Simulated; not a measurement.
We consider fcc Ni, described by PBEsol (plane waves, PAW).

Settings: plane-wave cutoff 520 eV, 32×32×32 k mesh, Fermi–Dirac smearing of 0.034 eV width, spin-polarised with parallel moments, scalar-relativistic PAW data made under PBE.

Computed at the level's own relaxed cell.

Hill averages of the elastic tensor: K = 231.3 GPa, G = 113.2 GPa. Volume 10.382 Å³/atom, mean atomic mass 58.693 u.

### Question
Work out the density, the sound velocities of a polycrystal and the elastic Debye temperature, and Pugh's ratio at this level.

### Answer
ρ = 1.66054 × 58.693/10.382 = 9.388 g/cm³. v_l = √[(K + 4G/3)/ρ] = 6.381 km/s and v_t = √(G/ρ) = 3.472 km/s. The mean follows from 3/v_m³ = 1/v_l³ + 2/v_t³: v_m = 3.873 km/s. Θ_D = (ħ/k_B) v_m (6π²/V)^(1/3) = 76.38 K Å s/km × 3.873 × 1.7867 Å⁻¹ = 529 K, counting all atoms of the cell. K/G = 2.04, to be set beside Pugh's rough bound of 1.75 between brittle and ductile metals.
